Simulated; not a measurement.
## Band gap of zinc-blende HgSe at several levels of theory

No measured gap is used here.

| level (code) | value (eV) | cell (Å³/atom) |
|---|---|---|
| LDA+SOC | 0.00 | 28.16 |
| BLYP | 0.00 | 28.16 |
| PBE+SOC | 0.00 | 28.16 |
| PBE-D3(BJ) | 0.00 | 29.39 |
| PBE-D4 | 0.00 | 29.39 |
| B3LYP (VWN-RPA form) | 0.00 | 28.16 |
| PBE0 | 0.34 | 28.16 |
| Hartree–Fock | 5.64 | 28.16 |

Computed values are for a static lattice. Levels without +SOC have no spin–orbit coupling; where heavier elements are present it shifts gaps, mostly down, and can invert bands. A gap of zero means that the bands touch or overlap; how far they overlap is not shown.  Values are at the measured cell; PBE-D3(BJ) at the level's own equilibrium cell; PBE-D4 at the level's own relaxed cell. Cutoffs and k meshes differ between the levels. The program's density-functional and Hartree–Fock values are scalar-relativistic unless marked +SOC, with PAW data made under PBE.

The program is a first-principles code.
